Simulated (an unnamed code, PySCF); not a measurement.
Noncovalent pair: NH3 (SMILES N) (first 4 atoms) with NH3 (SMILES N); geometry from B3LYP-D3(BJ)/def2-TZVP, rigid monomers moved along the line of their centres of mass till H2···N5 is 3.13 Å.
(charge 0, multiplicity 1):
```xyz
8

N     -0.20289    -0.03620     0.25073
H      0.01979     0.13166     1.23083
H      0.61316    -0.45502    -0.18130
H     -0.33971     0.86602    -0.19109
N     -0.06759     0.09044     4.36087
H     -0.89014    -0.49977     4.30394
H      0.63206    -0.41109     4.89584
H     -0.32069     0.91755     4.88914
```

Counterpoise-corrected where a basis set is named; no monomer relaxation.

Frozen-core correlation. CBS(a, b) extrapolates the correlation energy as X⁻³ and adds the Hartree–Fock energy of set b.

Run with the unnamed code (Gaussian basis) for Hartree–Fock, density functionals and correlated methods; PySCF for the dispersion terms. Each number belongs to the level named beside it.

PBE/def2-TZVPPD gives -1.65 kcal/mol for the interaction energy.

**Question.** Predict the shift from PBE, with its sign, for: PBE-D3(BJ)/def2-TZVPPD, r2SCAN/def2-TZVPPD, PBE0/def2-TZVPPD, wB97M-V/def2-TZVPPD, MP2/CBS(aug-cc-pVDZ, aug-cc-pVTZ), CCSD(T)/CBS(aug-cc-pVDZ, aug-cc-pVTZ).

**Answer.** PBE-D3(BJ)/def2-TZVPPD -0.23; r2SCAN/def2-TZVPPD 0.11; PBE0/def2-TZVPPD 0.06; wB97M-V/def2-TZVPPD -0.03; MP2/CBS(aug-cc-pVDZ, aug-cc-pVTZ) -0.05; CCSD(T)/CBS(aug-cc-pVDZ, aug-cc-pVTZ) -0.05 kcal/mol. 2 of 6 lie above PBE; the widest gap is to PBE-D3(BJ)/def2-TZVPPD.

The unnamed code is an electronic-structure program.
